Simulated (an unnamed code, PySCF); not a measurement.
C₂H₄O₂, SMILES CC(=O)O. Atoms are numbered in the order given.

```xyz
8

C      0.1266    -1.3828     0.0000
C     -0.1130     0.0970     0.0000
O      1.0392     0.7866     0.0000
O     -1.1869     0.6366     0.0000
H     -0.8326    -1.9111     0.0000
H      0.7159    -1.6651     0.8846
H      0.7159    -1.6651    -0.8846
H      0.7931     1.7244     0.0000
```
Charge 0, spin multiplicity 1.

Coordinates come from a PBE0-D3(BJ)/def2-SVP optimisation. One conformer was computed; it need not be the lowest.

Two levels are set side by side: PBE-D3(BJ)/def2-SVP (unnamed code) and PBE0-D3(BJ)/def2-SVP (unnamed code). Each level has its own optimised geometry; the coordinates shown are those of the second. Frequencies come from the Hessian of PySCF at each geometry. Differences are taken from unrounded values.

```json
[
 {"quantity": "mean bond length (Å)", "PBE0-D3(BJ)": "1.187", "PBE-D3(BJ)": "1.198", "PBE-D3(BJ) minus PBE0-D3(BJ)": "0.011"},
 {"quantity": "bond C1–C2 (Å)", "PBE0-D3(BJ)": "1.499", "PBE-D3(BJ)": "1.509", "PBE-D3(BJ) minus PBE0-D3(BJ)": "0.010"},
 {"quantity": "bond C2–O3 (Å)", "PBE0-D3(BJ)": "1.343", "PBE-D3(BJ)": "1.361", "PBE-D3(BJ) minus PBE0-D3(BJ)": "0.018"},
 {"quantity": "bond C2–O4 (Å)", "PBE0-D3(BJ)": "1.202", "PBE-D3(BJ)": "1.215", "PBE-D3(BJ) minus PBE0-D3(BJ)": "0.013"},
 {"quantity": "bond C1–H5 (Å)", "PBE0-D3(BJ)": "1.095", "PBE-D3(BJ)": "1.103", "PBE-D3(BJ) minus PBE0-D3(BJ)": "0.008"},
 {"quantity": "bond C1–H6 (Å)", "PBE0-D3(BJ)": "1.100", "PBE-D3(BJ)": "1.108", "PBE-D3(BJ) minus PBE0-D3(BJ)": "0.008"},
 {"quantity": "bond C1–H7 (Å)", "PBE0-D3(BJ)": "1.100", "PBE-D3(BJ)": "1.108", "PBE-D3(BJ) minus PBE0-D3(BJ)": "0.008"},
 {"quantity": "bond O3–H8 (Å)", "PBE0-D3(BJ)": "0.970", "PBE-D3(BJ)": "0.982", "PBE-D3(BJ) minus PBE0-D3(BJ)": "0.013"},
 {"quantity": "highest harmonic wavenumber (cm⁻¹)", "PBE0-D3(BJ)": "3809", "PBE-D3(BJ)": "3624", "PBE-D3(BJ) minus PBE0-D3(BJ)": "-185"},
 {"quantity": "mean harmonic wavenumber (cm⁻¹)", "PBE0-D3(BJ)": "1520", "PBE-D3(BJ)": "1462", "PBE-D3(BJ) minus PBE0-D3(BJ)": "-58"},
 {"quantity": "zero-point energy (kcal/mol)", "PBE0-D3(BJ)": "39.12", "PBE-D3(BJ)": "37.63", "PBE-D3(BJ) minus PBE0-D3(BJ)": "-1.49"}
]
```

Exact exchange shortens and stiffens bonds; PBE has none. Differences between two approximate levels are no errors against the true value.
